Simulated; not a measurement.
The first iterations of a band of CH5AlO (8 atoms, charge 0, multiplicity 1).

Computed with RKS BLYP-D4/STO-3G.

- movable images: 7
- climbing image: yes
- spring: 5.0 eV/Å²
- optimiser: quadratic models (default)
- start path: through a guess of the saddle point
- force threshold: 0.05 eV/Å
- iteration limit: 60
- end points: relaxed

First end point:

```xyz
8
Properties=species:S:1:pos:R:3
Al -1.170 0.103 0.953
O 0.383 0.667 0.493
C 0.950 -0.009 -0.691
H -1.801 -1.026 0.170
H -1.751 0.816 2.147
H 0.356 -0.881 -1.074
H 1.054 0.716 -1.541
H 1.979 -0.387 -0.456
```

Last end point:

```xyz
8
Properties=species:S:1:pos:R:3
Al -1.990 0.212 1.222
O 0.899 -0.704 0.557
C 0.981 -0.199 -0.825
H -0.160 -0.504 0.783
H -2.817 1.380 1.916
H 0.294 -0.724 -1.547
H 0.766 0.903 -0.925
H 2.026 -0.364 -1.181
```

| iteration | highest image above the first end (eV) | largest band force component (eV/Å) |
| --- | --- | --- |
| 1 | 7.325 | 10.648 |
| 2 | 5.257 | 2.880 |
| 3 | 4.887 | 1.505 |
| 4 | 4.573 | 1.086 |
| 5 | 4.311 | 1.386 |
| 6 | 4.222 | 0.726 |
| 7 | 4.157 | 0.653 |
| 8 | 4.103 | 0.598 |
| 9 | 4.051 | 0.438 |

Q: Does the band converge within its limit, and where does its top end?

A: The run converged. It ended after 28 iterations with the highest image 4.022 eV above the first end. Neighbouring images differ by up to 1.9 eV, so the band resolves the path poorly. A vibrational analysis at the climbing image gives one clearly imaginary mode, 168i cm⁻¹: a first-order saddle point. The orbitals stay closed-shell, which can raise the energy where a bond breaks towards radicals; this wasn't checked here. Limits of this set-up: minimal basis.

The run took 4.3 min on 1 thread of AMD EPYC (Zen 3) (shared host), peak memory 0.097 GiB.
